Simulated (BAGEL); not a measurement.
**C2H8Si (SMILES CC[SiH3]) at HF/STO-3G (density fitting with qzvpp-jkfit)**

What is the vertical singlet–triplet gap of C2H8Si at HF/STO-3G (density fitting with qzvpp-jkfit)? 

The results are computed with BAGEL 1.2.2.

1 further run of the same task is left out (set aside as unsound or not needed).

## Step 1: The structure to begin with

The species is C2H8Si (11 atoms), meant as a singlet with charge 0. As SMILES, `CC[SiH3]`. Geometry: relaxed at PBE0-D4/def2-TZVP.

Bond lengths: C1–C2 1.526 Å, C2–Si3 1.876 Å, C1–H4 1.093 Å, C1–H5 1.093 Å, C1–H6 1.093 Å, C2–H7 1.095 Å, C2–H8 1.095 Å, Si3–H9 1.489 Å, Si3–H10 1.489 Å, Si3–H11 1.489 Å. Some angles: C1–C2–Si3 113.4°, C1–C2–H7 110.5°, C1–C2–H8 110.5°, Si3–C2–H7 108.1°, Si3–C2–H8 108.1°, C2–C1–H4 111.6°, C2–C1–H5 111.4°, C2–C1–H6 111.4°, C2–Si3–H9 110.4°, C2–Si3–H10 110.4°.

## Step 2: A single-point energy at HF/STO-3G (density fitting with qzvpp-jkfit)

Input file input.json:

```json
{ "bagel" : [

{
  "title" : "molecule",
  "basis" : "sto-3g",
  "df_basis" : "qzvpp-jkfit",
  "angstrom" : "true",
  "geometry" : [
    { "atom" : "C", "xyz" : [      -0.823500,       1.066900,      -0.423600 ] },
    { "atom" : "C", "xyz" : [      -0.543200,      -0.415600,      -0.195700 ] },
    { "atom" : "Si", "xyz" : [       1.152600,      -0.749700,       0.534600 ] },
    { "atom" : "H", "xyz" : [      -1.817400,       1.227700,      -0.849000 ] },
    { "atom" : "H", "xyz" : [      -0.097100,       1.509100,      -1.110400 ] },
    { "atom" : "H", "xyz" : [      -0.771600,       1.630900,       0.511400 ] },
    { "atom" : "H", "xyz" : [      -0.623600,      -0.969900,      -1.137000 ] },
    { "atom" : "H", "xyz" : [      -1.293700,      -0.848800,       0.474400 ] },
    { "atom" : "H", "xyz" : [       1.294200,      -0.066500,       1.850500 ] },
    { "atom" : "H", "xyz" : [       2.217400,      -0.232700,      -0.369400 ] },
    { "atom" : "H", "xyz" : [       1.371100,      -2.208500,       0.734800 ] }
  ]
},

{
  "title" : "hf"
},

{
  "title" : "print",
  "file" : "orbitals.molden",
  "orbitals" : "true"
}

]}
```

Launch:

```console
$ BAGEL_NUM_THREADS=1 BAGEL input.json > input.out
```

What it wrote:

```text
* using 1 threads per process

  ===============================================================
  ===============================================================

  *** Geometry ***

  { "atom" : "C", "xyz" : [     -1.556189,      2.016149,     -0.800488 ] },
  { "atom" : "C", "xyz" : [     -1.026499,     -0.785370,     -0.369819 ] },
  { "atom" : "Si", "xyz" : [      2.178098,     -1.416728,      1.010248 ] },
  { "atom" : "H", "xyz" : [     -3.434388,      2.320017,     -1.604377 ] },
  { "atom" : "H", "xyz" : [     -0.183492,      2.851786,     -2.098352 ] },
  { "atom" : "H", "xyz" : [     -1.458113,      3.081954,      0.966406 ] },
  { "atom" : "H", "xyz" : [     -1.178433,     -1.832845,     -2.148619 ] },
  { "atom" : "H", "xyz" : [     -2.444739,     -1.604000,      0.896486 ] },
  { "atom" : "H", "xyz" : [      2.445684,     -0.125667,      3.496938 ] },
  { "atom" : "H", "xyz" : [      4.190279,     -0.439739,     -0.698065 ] },
  { "atom" : "H", "xyz" : [      2.591003,     -4.173460,      1.388571 ] },

  Number of auxiliary basis functions:      422

  Since a DF basis is specified, we compute 2- and 3-index integrals:
    o Being stored without compression. Storage requirement is 0.002 GB

  Number of basis functions:       27
  Number of electrons      :       34

    * METHOD: MOLECULE                             0.13

  *** RHF ***

  === Nuclear Repulsion ===
   112.7315755573

      * DIIS with orbital gradients will be used.

  === RHF iteration (sto-3g) ===
      0       -365.06188923          0.00715753           0.01
      1       -365.08024290          0.00174616           0.01
      2       -365.08129623          0.00029184           0.01
      3       -365.08132309          0.00003109           0.01
      4       -365.08132333          0.00000577           0.01
      5       -365.08132335          0.00000121           0.01
      6       -365.08132335          0.00000027           0.01
      7       -365.08132335          0.00000007           0.01
      8       -365.08132335          0.00000001           0.01
    * SCF iteration converged.

    * Permanent dipole moment:
           (    0.063511,     0.029110,     0.024284) a.u.

    * METHOD: HF                                   0.17

    * METHOD: PRINT                                0.00

  ===============================================================
```

Run time: 0.42 s. Hardware: 1 thread of Arm Neoverse V1, shared host.

## Step 3: The triplet

Input file input.json:

```json
{ "bagel": [

{
  "title": "molecule",
  "basis": "sto-3g",
  "df_basis": "qzvpp-jkfit",
  "angstrom": true,
  "geometry": [
    { "atom": "C", "xyz": [   -0.823500,    1.066900,   -0.423600 ] },
    { "atom": "C", "xyz": [   -0.543200,   -0.415600,   -0.195700 ] },
    { "atom": "Si", "xyz": [    1.152600,   -0.749700,    0.534600 ] },
    { "atom": "H", "xyz": [   -1.817400,    1.227700,   -0.849000 ] },
    { "atom": "H", "xyz": [   -0.097100,    1.509100,   -1.110400 ] },
    { "atom": "H", "xyz": [   -0.771600,    1.630900,    0.511400 ] },
    { "atom": "H", "xyz": [   -0.623600,   -0.969900,   -1.137000 ] },
    { "atom": "H", "xyz": [   -1.293700,   -0.848800,    0.474400 ] },
    { "atom": "H", "xyz": [    1.294200,   -0.066500,    1.850500 ] },
    { "atom": "H", "xyz": [    2.217400,   -0.232700,   -0.369400 ] },
    { "atom": "H", "xyz": [    1.371100,   -2.208500,    0.734800 ] }
  ]
},
{ "title": "uhf", "nopen": 2 },
{ "title": "print", "file": "orbitals.molden", "orbitals": true }

]}
```

Launch:

```console
$ BAGEL_NUM_THREADS=1 BAGEL input.json > input.out
```

What it wrote:

```text
* using 1 threads per process

  ===============================================================
  ===============================================================

  *** Geometry ***

  { "atom" : "C", "xyz" : [     -1.556189,      2.016149,     -0.800488 ] },
  { "atom" : "C", "xyz" : [     -1.026499,     -0.785370,     -0.369819 ] },
  { "atom" : "Si", "xyz" : [      2.178098,     -1.416728,      1.010248 ] },
  { "atom" : "H", "xyz" : [     -3.434388,      2.320017,     -1.604377 ] },
  { "atom" : "H", "xyz" : [     -0.183492,      2.851786,     -2.098352 ] },
  { "atom" : "H", "xyz" : [     -1.458113,      3.081954,      0.966406 ] },
  { "atom" : "H", "xyz" : [     -1.178433,     -1.832845,     -2.148619 ] },
  { "atom" : "H", "xyz" : [     -2.444739,     -1.604000,      0.896486 ] },
  { "atom" : "H", "xyz" : [      2.445684,     -0.125667,      3.496938 ] },
  { "atom" : "H", "xyz" : [      4.190279,     -0.439739,     -0.698065 ] },
  { "atom" : "H", "xyz" : [      2.591003,     -4.173460,      1.388571 ] },

  Number of auxiliary basis functions:      422

  Since a DF basis is specified, we compute 2- and 3-index integrals:
    o Being stored without compression. Storage requirement is 0.002 GB

  Number of basis functions:       27
  Number of electrons      :       34

    * METHOD: MOLECULE                             0.13

  *** Open-shell HF ***

  === Nuclear Repulsion ===
   112.7315755573

      * DIIS with orbital gradients will be used.

  === UHF iteration (sto-3g) ===
      0       -364.50278329          0.02119496           0.02
      1       -364.58267321          0.01192370           0.02
      2       -364.60988520          0.00536211           0.02
      3       -364.62607093          0.00323666           0.02
      4       -364.63395617          0.00101234           0.02
      5       -364.63578540          0.00078827           0.02
      6       -364.63687699          0.00016487           0.02
      7       -364.63702668          0.00007752           0.02
      8       -364.63706349          0.00003517           0.02
      9       -364.63706851          0.00001836           0.02
     10       -364.63706913          0.00000606           0.02
     11       -364.63706925          0.00000332           0.02
     12       -364.63706931          0.00000213           0.02
     13       -364.63706933          0.00000083           0.02
     14       -364.63706933          0.00000020           0.02
     15       -364.63706933          0.00000011           0.02
     16       -364.63706933          0.00000006           0.02
     17       -364.63706933          0.00000003           0.02
     18       -364.63706933          0.00000001           0.02
    * SCF iteration converged.

    * S^2 (UHF) is 2.0118

    * Permanent dipole moment:
           (    0.649296,    -0.183729,     0.283885) a.u.

    * METHOD: UHF                                  0.46

    * METHOD: PRINT                                0.00

  ===============================================================
```

Wall time 0.71 s (1 thread of Arm Neoverse V1, shared host).

## Step 4: Outcome

At HF/STO-3G (density fitting with qzvpp-jkfit):

```
                                        quantity          value
                           singlet: total energy  -365.08132 Eh
                          singlet: dipole moment         0.19 D
                            singlet: HOMO energy      -10.03 eV
                            singlet: LUMO energy       13.82 eV
                          singlet: HOMO–LUMO gap       23.85 eV
                           triplet: total energy  -364.63707 Eh
                          triplet: dipole moment         1.86 D
                                   triplet: ⟨S²⟩          2.012
vertical energy of the triplet above the singlet      12.089 eV
```

In words: At this shape the triplet lies 12.09 eV (279 kcal/mol) above the singlet. In a minimal basis such a difference can be off by several eV, whatever the method.
